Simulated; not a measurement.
Input:

```yaml
crystal:
  periodic: [false, false, false]
  atoms:
    - { symbol: Al, position_ang: [0.0, 0.0, 0.0] }
    - { symbol: Cl, position_ang: [0.0, 0.0, 2.58] }
    - { symbol: H, position_ang: [1.351, 0.0, -0.78] }
    - { symbol: H, position_ang: [-1.351, 0.0, -0.78] }
    - { symbol: "N", position_ang: [0.0928, -2.1047, 0.7] }
    - { symbol: H, position_ang: [-0.4256, -2.8627, 0.1705] }
    - { symbol: H, position_ang: [0.6555, -2.3517, 1.5637] }
    - { symbol: H, position_ang: [0.0645, -1.4634, 1.8747] }
basis:
  gaussian: { orbitals: "6-31G*" }
hamiltonian:
  xc: b3lyp
  dispersion: d4
relax:
  f_tol: 0.15
  max_steps: 25
  restrain:
    - { distance: [0, 4], at: 3.12, k: 30.0 }
    - { distance: [7, 1], at: 2.57, k: 30.0 }
    - { distance: [0, 1], at: 2.23, k: 30.0 }
    - { distance: [7, 4], at: 1.06, k: 30.0 }
```

Command:

```bash
$ dft run input.yaml --threads 1 --pin off --max-ram 2048MiB --backend cpu --events-out ev --progress --plain --runs-dir out
```

Hardware: 1 thread of Intel(R) Xeon(R) 6975P-C (Granite Rapids), with other jobs on the host.

**Question.** Roughly how long does this run take, and how much memory?

**Answer.** 14 s, with a peak of 0.16 GiB, for 9 ionic steps.
